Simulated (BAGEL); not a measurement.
# C2H2FP (SMILES FC1=CP1) at B3LYP/aug-cc-pVDZ (density fitting with qzvpp-jkfit)

What is the energy change on altering one bond length of C2H2FP at B3LYP/aug-cc-pVDZ (density fitting with qzvpp-jkfit)? 

Program for the calculation: BAGEL 1.2.2.

2 further runs of the same task are left out: 1 that didn't finish, 1 set aside as unsound or not needed.

**1. The molecule**

The species is C2H2FP (6 atoms), meant as a singlet with charge 0. SMILES: `FC1=CP1`. The shape is that of a GFN2-xTB optimisation.

Bond lengths: F1–C2 1.317 Å, C2–C3 1.304 Å, C2–P4 1.826 Å, C3–P4 1.862 Å, C3–H5 1.066 Å, P4–H6 1.422 Å. Angles: F1–C2–C3 143.2°, F1–C2–P4 146.0°, C3–C2–P4 70.7°, C2–C3–P4 67.8°, C2–P4–C3 41.4°, C2–C3–H5 146.0°, P4–C3–H5 146.1°, C2–P4–H6 97.7°, C3–P4–H6 98.5°.

**2. The energy at B3LYP/aug-cc-pVDZ (density fitting with qzvpp-jkfit)**

Contents of dft.json:

```json
{ "bagel": [

{
  "title": "molecule",
  "basis": "aug-cc-pvdz.json",
  "df_basis": "qzvpp-jkfit",
  "angstrom": true,
  "geometry": [
    { "atom": "F", "xyz": [      -1.328690,      -1.276320,       0.883530 ] },
    { "atom": "C", "xyz": [      -0.498350,      -0.518260,       0.197520 ] },
    { "atom": "C", "xyz": [       0.765540,      -0.314070,      -0.052530 ] },
    { "atom": "P", "xyz": [      -0.336720,       0.818860,      -1.036160 ] },
    { "atom": "H", "xyz": [       1.766220,      -0.626830,       0.140790 ] },
    { "atom": "H", "xyz": [      -0.368000,       1.916620,      -0.133160 ] }
  ]
},

{ "title": "ks", "xc_func": "b3lyp" },

{ "title": "print", "file": "orbitals.molden", "orbitals": true }

]}
```

The basis set aug-cc-pVDZ is read from a file made from the Basis Set Exchange's data (not shown).

Run with:

```bash
BAGEL_NUM_THREADS=1 BAGEL dft.json > dft.out
```

The log of the run:

```text
* using 1 threads per process

  ===============================================================
  ===============================================================

  *** Geometry ***

  { "atom" : "F", "xyz" : [     -2.510860,     -2.411895,      1.669630 ] },
  { "atom" : "C", "xyz" : [     -0.941745,     -0.979369,      0.373259 ] },
  { "atom" : "C", "xyz" : [      1.446661,     -0.593506,     -0.099267 ] },
  { "atom" : "P", "xyz" : [     -0.636309,      1.547421,     -1.958059 ] },
  { "atom" : "H", "xyz" : [      3.337672,     -1.184537,      0.266055 ] },
  { "atom" : "H", "xyz" : [     -0.695419,      3.621887,     -0.251636 ] },

  Number of auxiliary basis functions:      391

  Since a DF basis is specified, we compute 2- and 3-index integrals:
    o Being stored without compression. Storage requirement is 0.041 GB

  Number of basis functions:      114
  Number of electrons      :       38

    * METHOD: MOLECULE                             0.19

  *** Kohn-Sham DFT ***

    * Removing 10193 points whose weight is below 1.00e-10
    * Grid points: 79243

  === Nuclear Repulsion ===
   141.5151244272

       - DIIS with orbital gradients will be used.

  === KS iteration (b3lyp / aug-cc-pvdz.json) ===
      0       -494.19940517          0.09179511           0.36
      1       -469.69131717          0.14751992           0.35
      2       -458.92594776          0.26138519           0.34
      3       -501.65866068          0.11553665           0.35
      4       -515.29908981          0.06155218           0.35
      5       -518.07967261          0.02681015           0.35
      6       -518.12598670          0.02782037           0.35
      7       -518.52575484          0.00572147           0.35
      8       -518.53718947          0.00332831           0.35
      9       -518.54550799          0.00057835           0.35
     10       -518.54567052          0.00016777           0.35
     11       -518.54568661          0.00007814           0.35
     12       -518.54568993          0.00000951           0.35
     13       -518.54568998          0.00000343           0.35
     14       -518.54568998          0.00000162           0.35
     15       -518.54568998          0.00000034           0.35
     16       -518.54568998          0.00000021           0.35
     17       -518.54568998          0.00000010           0.35
     18       -518.54568998          0.00000003           0.35
     19       -518.54568998          0.00000001           0.34
    * SCF iteration converged.

    * Permanent dipole moment:
           (   -0.461257,    -0.102971,    -0.115841) a.u.

    * METHOD: KS                                   7.47

    * METHOD: PRINT                                0.03

  ===============================================================
```

Run time: 8.1 s. Hardware: 1 thread of Arm Neoverse V1, shared host; peak memory 0.43 GiB.

**3. The distorted shape at the same level**

Contents of calc.json:

```json
{ "bagel": [

{
  "title": "molecule",
  "basis": "aug-cc-pvdz.json",
  "df_basis": "qzvpp-jkfit",
  "angstrom": true,
  "geometry": [
    { "atom": "F", "xyz": [      -1.319306,      -1.605635,       0.612641 ] },
    { "atom": "C", "xyz": [      -0.488966,      -0.847575,      -0.073369 ] },
    { "atom": "C", "xyz": [       0.774924,      -0.643385,      -0.323419 ] },
    { "atom": "P", "xyz": [      -0.327336,       0.489545,      -1.307049 ] },
    { "atom": "H", "xyz": [       1.775604,      -0.956145,      -0.130099 ] },
    { "atom": "H", "xyz": [      -0.368000,       1.916620,      -0.133160 ] }
  ]
},

{
  "title": "ks",
  "xc_func": "b3lyp"
},

{
  "title": "print",
  "file": "orbitals.molden",
  "orbitals": true
}

]}
```

The basis set aug-cc-pVDZ is read from a file made from the Basis Set Exchange's data (not shown).

Run with:

```bash
BAGEL_NUM_THREADS=1 BAGEL calc.json > calc.out
```

The log of the run:

```text
* using 1 threads per process

  ===============================================================
  ===============================================================

  *** Geometry ***

  { "atom" : "F", "xyz" : [     -2.493127,     -3.034210,      1.157724 ] },
  { "atom" : "C", "xyz" : [     -0.924012,     -1.601685,     -0.138647 ] },
  { "atom" : "C", "xyz" : [      1.464394,     -1.215821,     -0.611173 ] },
  { "atom" : "P", "xyz" : [     -0.618575,      0.925106,     -2.469965 ] },
  { "atom" : "H", "xyz" : [      3.355405,     -1.806852,     -0.245851 ] },
  { "atom" : "H", "xyz" : [     -0.695419,      3.621887,     -0.251636 ] },

  Number of auxiliary basis functions:      391

  Since a DF basis is specified, we compute 2- and 3-index integrals:
    o Being stored without compression. Storage requirement is 0.041 GB

  Number of basis functions:      114
  Number of electrons      :       38

    * METHOD: MOLECULE                             0.19

  *** Kohn-Sham DFT ***

    * Removing 9868 points whose weight is below 1.00e-10
    * Grid points: 79568

  === Nuclear Repulsion ===
   139.8468862485

       - DIIS with orbital gradients will be used.

  === KS iteration (b3lyp / aug-cc-pvdz.json) ===
      0       -494.27603084          0.09104032           0.36
      1       -469.75409399          0.14689463           0.35
      2       -460.42380329          0.25255680           0.35
      3       -502.04112313          0.10967510           0.35
      4       -517.38636407          0.03785610           0.35
      5       -517.86903222          0.03222534           0.34
      6       -518.43663244          0.01067429           0.34
      7       -518.51031812          0.00389188           0.35
      8       -518.51695070          0.00179676           0.36
      9       -518.51850985          0.00068500           0.36
     10       -518.51874716          0.00016473           0.36
     11       -518.51876226          0.00002011           0.36
     12       -518.51876245          0.00000391           0.36
     13       -518.51876245          0.00000366           0.36
     14       -518.51876246          0.00000051           0.36
     15       -518.51876246          0.00000035           0.35
     16       -518.51876246          0.00000010           0.35
     17       -518.51876246          0.00000005           0.36
     18       -518.51876246          0.00000001           0.35
     19       -518.51876246          0.00000001           0.35
    * SCF iteration converged.

    * Permanent dipole moment:
           (   -0.501084,     0.270143,     0.064066) a.u.

    * METHOD: KS                                   7.55

    * METHOD: PRINT                                0.03

  ===============================================================
```

It took 8.1 s on 1 thread of Arm Neoverse V1, shared host; peak memory 0.43 GiB.

**4. Summary of results**

At B3LYP/aug-cc-pVDZ (density fitting with qzvpp-jkfit):

| quantity | value |
| --- | --- |
| first shape: total energy | -518.54569 Eh |
| first shape: dipole moment | 1.24 D |
| first shape: HOMO energy | -6.81 eV |
| first shape: LUMO energy | -0.96 eV |
| first shape: HOMO–LUMO gap | 5.86 eV |
| distorted shape: total energy | -518.51876 Eh |
| distorted shape: dipole moment | 1.46 D |
| distorted shape: HOMO energy | -6.79 eV |
| distorted shape: LUMO energy | -1.16 eV |
| distorted shape: HOMO–LUMO gap | 5.62 eV |
| energy change with the P4–H6 bond stretched from 1.422 to 1.848 Å | 0.733 eV |

**Reading.** With the P4–H6 bond stretched from 1.422 to 1.848 Å the energy rises by 0.73 eV (16.9 kcal/mol). The first shape isn't relaxed at this level, so the change isn't measured from a minimum.
